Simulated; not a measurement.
Working through a ladder of methods at one geometry of C₃H₇N, SMILES CCC=N

Program: the Python package of the program (0.2.0).

The cells in order, each with its output:

In [1]:
```python
import dft as az
from rdkit import Chem
from rdkit.Chem import AllChem
```

In [2]:
```python
rd = Chem.AddHs(Chem.MolFromSmiles("CCC=N"))
AllChem.EmbedMolecule(rd, randomSeed=76)
AllChem.UFFOptimizeMolecule(rd)
c3h7n = az.Crystal.molecule()
for atom, xyz in zip(rd.GetAtoms(), rd.GetConformer().GetPositions()):
    c3h7n = c3h7n.atom(atom.GetSymbol(), xyz.round(5).tolist())
```

In [3]:
```python
base = c3h7n.calculation().basis(gaussian="cc-pVDZ")
```

In [4]:
```python
methods = ["mp2", "ccsd", "ccsd_t"]
batch = az.Session.batch([base.correlation(m).input() for m in methods])
reports = sorted(batch.plan().execute().molecular_reports, key=lambda each: each["member"])
print(f"Hartree-Fock reference {reports[0]['reference_energy_ev'] / 27.211386246:.6f} Ha")
best = reports[-1]["free_energy_ev"] - reports[-1]["reference_energy_ev"]
for method, each in zip(methods, reports):
    gained = each["free_energy_ev"] - each["reference_energy_ev"]
    print(f"{method:8s} total {each['free_energy_ev'] / 27.211386246:.6f} Ha  correlation {gained:9.4f} eV  ({100 * gained / best:.1f} % of the last)")
```
```text
Hartree-Fock reference -172.111453 Ha
mp2      total -172.701014 Ha  correlation  -16.0428 eV  (89.5 % of the last)
ccsd     total -172.749290 Ha  correlation  -17.3564 eV  (96.8 % of the last)
ccsd_t   total -172.770070 Ha  correlation  -17.9219 eV  (100.0 % of the last)
```

Notes:
- Total energies depend on the basis set; only differences at equal settings carry meaning.
- The geometry is a force-field or estimated start, not a minimum of this method, and the basis set is short of its limit. A lower total doesn't mark the better method: functionals have no common bound, and MP2 and coupled cluster aren't variational.
- Inner cores stay frozen, so this is valence correlation.

Time and hardware: the run behind this (11 atoms in its input) took 16 s on one thread of Arm Neoverse V1. The host was shared with other jobs. The program was a development build.
